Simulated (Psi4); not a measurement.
# BNH3Cl (SMILES NBCl): PBE/cc-pwCVTZ (density fitting, sweep point 5)

What is the energy change on altering one bond length of BNH3Cl at PBE/cc-pwCVTZ (density fitting, sweep point 5)? 

The calculation is run with Psi4 1.11.

## (1) The structure to begin with

The species is BNH3Cl (6 atoms), meant as a singlet with charge 0. As SMILES, `NBCl`. Geometry: relaxed at PBE0-D4/def2-TZVP.

Bond lengths: N1–B2 1.383 Å, B2–Cl3 1.768 Å, N1–H4 1.005 Å, N1–H5 1.006 Å, B2–H6 1.191 Å. Angles: N1–B2–Cl3 119.7°, N1–B2–H6 121.5°, Cl3–B2–H6 118.8°, B2–N1–H4 122.2°, B2–N1–H5 123.2°, H4–N1–H5 114.7°.

## (2) The energy at PBE/cc-pwCVTZ (density fitting, sweep point 5)

File input.inp:

```
memory 1600 mb

molecule mol {
  0 1
  N     -0.395600    -0.007800    -0.658000
  B      0.369600    -0.158900     0.483700
  Cl     0.529900     1.189300     1.616000
  H     -0.511800    -0.749300    -1.326600
  H     -0.878600     0.844500    -0.888200
  H      0.928800    -1.181900     0.727100
  symmetry c1
}

set {
  basis                cc-pwCVTZ
  puream               true
  scf_type             df
  dft_radial_points    99
  dft_spherical_points 590
}

energy('pbe')
```

Run with:

```
$ psi4 -i input.inp -o input.out -n 1
```

input.out:

```text
[...]
  Running in c1 symmetry.
[...]
  Nuclear repulsion =   85.398153537645072
[...]
  Multiplicity = 1
[...]
  Nalpha       = 16
  Nbeta        = 16
[...]
    Number of basis functions: 187
[...]
   @DF-RKS iter   1:  -541.01900513051635    1.10147e-02   5.43147e-03 DIIS/ADIIS
[...]
   @DF-RKS iter   9:  -541.44946083353148   -1.57066e-07   4.78685e-07 DIIS
[...]
    Orbital Energies [Eh]
    ---------------------
    Doubly Occupied:
       1A   -100.641544     2A    -13.998058     3A     -9.158449
       4A     -6.977942     5A     -6.973063     6A     -6.971475
       7A     -6.535670     8A     -0.812861     9A     -0.742972
      10A     -0.484257    11A     -0.479339    12A     -0.384798
      13A     -0.326811    14A     -0.311517    15A     -0.262370
      16A     -0.257648
[...]
  @DF-RKS Final Energy:  -541.44946083353148
   => Energetics <=
    Nuclear Repulsion Energy =             85.3981535376450722
    One-Electron Energy =                -914.6240172486770916
    Two-Electron Energy =                 327.8560251756878188
    DFT Exchange-Correlation Energy =     -40.0796222981872745
    Empirical Dispersion Energy =           0.0000000000000000
    VV10 Nonlocal Energy =                  0.0000000000000000
    Total Energy =                       -541.4494608335314751
[...]
 Multipole Moments:
 ------------------------------------------------------------------------------------
     Multipole            Electronic (a.u.)      Nuclear  (a.u.)        Total (a.u.)
 ------------------------------------------------------------------------------------
 L = 1.  Multiply by 2.5417464519 to convert [e a0] to [Debye]
 Dipole X            :          1.0376711           -1.5168329           -0.4791618
 Dipole Y            :          2.2979404           -2.5325794           -0.2346390
 Dipole Z            :          3.1684713           -4.0964306           -0.9279593
 Magnitude           :                                                    1.0704018
[...]
```

Wall time 18 s (1 thread of Intel Xeon 6975P-C (Granite Rapids), shared host); peak memory 1.1 GiB.

## (3) The distorted shape

File input.inp:

```
memory 1.6 GB

molecule system {
  0 1
  N     -0.778178     0.067746    -1.228817
  B      0.369600    -0.158900     0.483700
  Cl     0.529900     1.189300     1.616000
  H     -0.894378    -0.673754    -1.897417
  H     -1.261178     0.920046    -1.459017
  H      0.928800    -1.181900     0.727100
  units angstrom
  symmetry c1
}

set {
  basis cc-pwCVTZ
  puream true
  scf_type df
  dft_radial_points 99
  dft_spherical_points 590
}

E, wfn = energy("pbe", return_wfn=True)
```

Run with:

```
$ psi4 input.inp input.out -n 1
```

input.out:

```text
[...]
  Running in c1 symmetry.
[...]
  Nuclear repulsion =   74.881022533933276
[...]
  Multiplicity = 1
[...]
  Nalpha       = 16
  Nbeta        = 16
[...]
    Number of basis functions: 187
[...]
   @DF-RKS iter   1:  -540.87087155252448   -1.86887e-01   5.45435e-03 DIIS/ADIIS
[...]
   @DF-RKS iter  10:  -541.32587322377753   -7.79123e-08   8.49611e-07 DIIS
[...]
    Orbital Energies [Eh]
    ---------------------
    Doubly Occupied:
       1A   -100.683832     2A    -13.971276     3A     -9.199364
       4A     -7.019056     5A     -7.014352     6A     -7.012273
       7A     -6.624177     8A     -0.782025     9A     -0.727190
      10A     -0.466479    11A     -0.419069    12A     -0.370275
      13A     -0.338006    14A     -0.327352    15A     -0.281152
      16A     -0.193607
[...]
  @DF-RKS Final Energy:  -541.32587322377753
   => Energetics <=
    Nuclear Repulsion Energy =             74.8810225339332760
    One-Electron Energy =                -893.2560522609412601
    Two-Electron Energy =                 316.9274276565811874
    DFT Exchange-Correlation Energy =     -39.8782711533506458
    Empirical Dispersion Energy =           0.0000000000000000
    VV10 Nonlocal Energy =                  0.0000000000000000
    Total Energy =                       -541.3258732237775348
[...]
 Multipole Moments:
 ------------------------------------------------------------------------------------
     Multipole            Electronic (a.u.)      Nuclear  (a.u.)        Total (a.u.)
 ------------------------------------------------------------------------------------
 L = 1.  Multiply by 2.5417464519 to convert [e a0] to [Debye]
 Dipole X            :          2.1289097           -2.1415588           -0.0126490
 Dipole Y            :          2.3146609           -2.4092175           -0.0945566
 Dipole Z            :          4.9468961           -5.0285389           -0.0816427
 Magnitude           :                                                    0.1255647
[...]
```

Run time: 19 s. Hardware: 1 thread of Intel Xeon 6975P-C (Granite Rapids), shared host; peak memory 1 GiB.

## (4) Summary of results

At PBE/cc-pwCVTZ (density fitting, sweep point 5):

| quantity | value |
| --- | --- |
| first shape: total energy | -541.44946 Eh |
| first shape: dipole moment | 2.72 D |
| first shape: HOMO energy | -7.01 eV |
| first shape: LUMO energy | -0.73 eV |
| first shape: HOMO–LUMO gap | 6.28 eV |
| distorted shape: total energy | -541.32587 Eh |
| distorted shape: dipole moment | 0.32 D |
| distorted shape: HOMO energy | -5.27 eV |
| distorted shape: LUMO energy | -2.64 eV |
| distorted shape: HOMO–LUMO gap | 2.62 eV |
| energy change with the N1–B2 bond stretched from 1.383 to 2.074 Å | 3.363 eV |

What this shows: With the N1–B2 bond stretched from 1.383 to 2.074 Å the energy rises by 3.36 eV (324 kJ/mol). The first shape isn't relaxed at this level, so the change isn't measured from a minimum.
